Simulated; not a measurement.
in.yaml

```yaml
crystal:
  periodic: [false, false, false]
  atoms:
    - {symbol: O, position_ang: [0.000000, -1.021029, -0.856742]}
    - {symbol: Ge, position_ang: [0.000000, 0.072866, 0.811694]}
    - {symbol: Si, position_ang: [0.000000, 0.393187, -1.611297]}
basis:
  gaussian: {orbitals: STO-3G}
magnetization: {spin_polarized: false, initial_magnetization: 4}
correlation: {method: fic_mrcisd_q, electrons: outside_noble_gas, active_space: {window: {electrons: 6, orbitals: 6}, states: [{multiplicity: 5, weights: [1, 1]}], root: 5}}
scf: {lower_state_search: off}
```

```sh
$ dft run in.yaml --threads 1 --pin off --events-out ev --progress --plain --max-ram 2393MiB
```

Task: What does the program do with this input?

Result: Refused. The input was made wrong on purpose (root beyond the states), so the run isn't a sound calculation of what was asked.
```
Error: the active space averages no state 5, counted from zero
```

Run time: the run behind this (3 atoms in its input) lasted 0.03 s of wall time on one thread of Arm Neoverse V1. The host was shared, and the program was a development build.
